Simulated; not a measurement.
Isolated molecules relaxed with PBE0-D4/def2-TZVP; ΔE leaves out vibrations. CCSD(T)/CBS adds triple-zeta CCSD(T) − MP2 to the extrapolated MP2 energy (def2 sets, frozen cores). DFT in def2-TZVPP. One conformer a species, not always the lowest.

`CC(C)C=O` → `OCC1CC1`  (isomerisation)

CCSD(T)/CBS gives +79.8 kJ/mol.

Task: Another level gave +87.4 kJ/mol. Which?
A. B2PLYP/def2-TZVPP
B. ωB97X-V/def2-TZVPP
C. PBE0-D4/def2-TZVPP
D. SCS-MP2/def2-TZVPP

Result: A. B2PLYP 87.4, ωB97X-V 74.9, SCS-MP2/def2-TZVPP 83.1, PBE0-D4 69.1 kJ/mol.

Largest T1 diagnostic among the species: 0.012.

From PBE to PBE0 (25 % exact exchange), in def2-TZVPP and without D4, ΔE moves by −8.1 kJ/mol. In def2-TZVPP, CCSD(T) changes the Hartree–Fock value by −12.5 kJ/mol (the triples alone add +1.6 kJ/mol) and MP2 changes it by −20.2 kJ/mol.

CCSD(T)/CBS has its own doubt, a few kJ/mol and more with outer-core shells, so smaller differences from it don't rank the levels.

Wall-clock times of runs on species here (13 atoms): PBE0-D4/def2-TZVPP single point (2 runs), 2.1 to 2.9 s each; CCSD(T)/def2-TZVPP single point (2 runs), 1.7 to 3.4 min each. They ran on 4 threads of Arm Neoverse V1 or Intel Xeon Platinum 8375C. The hosts were shared with other jobs. The program was a development build.
